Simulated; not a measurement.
Bond length: PBE against CCSD(T) for 11 species with C–H bonds (Å; each level at its own relaxed geometries; where no basis is named, def2-TZVP; correlated levels with the program's default frozen cores; DFT functionals carry a dispersion term only where D3 is named; B3LYP without a tag has the VWN-RPA local term).

| species | quantity | PBE | B3LYP/6-31G* | CCSD(T) | PBE − CCSD(T) |
|---|---|---|---|---|---|
| CH4, singlet | mean C–H bond | 1.097 | 1.093 | 1.091 | +0.005 |
| [CH3]+, singlet | mean C–H bond | 1.101 | 1.095 | 1.093 | +0.009 |
| fluoromethane, singlet | mean C–H bond | 1.100 | 1.096 | 1.092 | +0.008 |
| CH2S, singlet | mean C–H bond | 1.099 | 1.093 | 1.091 | +0.008 |
| CH(OH), singlet | mean C–H bond | 1.128 | 1.122 | 1.116 | +0.012 |
| [Be(Me)]+, singlet | mean C–H bond | 1.102 | 1.098 | 1.096 | +0.007 |
| Li(Me), singlet | mean C–H bond | 1.106 | 1.102 | 1.101 | +0.004 |
| C2H2, singlet | mean C–H bond | 1.071 | 1.067 | 1.066 | +0.005 |
| hydrogen cyanide, singlet | mean C–H bond | 1.076 | 1.070 | 1.070 | +0.006 |
| CHF, singlet | mean C–H bond | 1.140 | 1.132 | 1.125 | +0.015 |
| [CH2F]+, singlet | mean C–H bond | 1.106 | 1.097 | 1.096 | +0.010 |

Over these rows PBE lies above CCSD(T) in 11 and below it in 0. Mean signed difference +0.008 Å (median +0.008), mean absolute 0.008 Å. Range: +0.004 (Li(Me), singlet) to +0.015 (CHF, singlet); nearest: Li(Me), singlet.

CCSD(T) is a level with limits of its own, so these are differences from it and not errors. How the rows were picked: each rests on the lowest structure that CCSD(T) found for a species, here main-group singlets alone whose bonds of this kind lie within 0.06 Å of each other, and only if it has the bonds drawn (isomer and cluster sets apart). 13 such values of this class stand on points that pass the checks (modes over 15 cm⁻¹, clear bonding, no singlet with degenerate open orbitals and, where defined, T1 under 0.022 for singlets or 0.03 for open shells and <S²> within 0.1 of the pure value); d metals and atoms beyond krypton are not taken. For 12 of them PBE reaches like points (same bonds, angles within 12°, torsions within 30°, angle sums at three-coordinate atoms within 8°) that pass too; the other 1 are left out, so the spread may be understated. These 11, one a species, are a random draw from those not tabulated elsewhere. Differences are taken before rounding.

CH2S, singlet, CH(OH), singlet, CHF, singlet: The log notes that the restricted HF determinant, a minimum among restricted ones, is lowered by spin polarisation, as is common in HF with low-lying triplets, stretched bonds or diradicals.
CHF, singlet: The multiplicity was held at 1; other spin states were not compared, and one may lie lower.
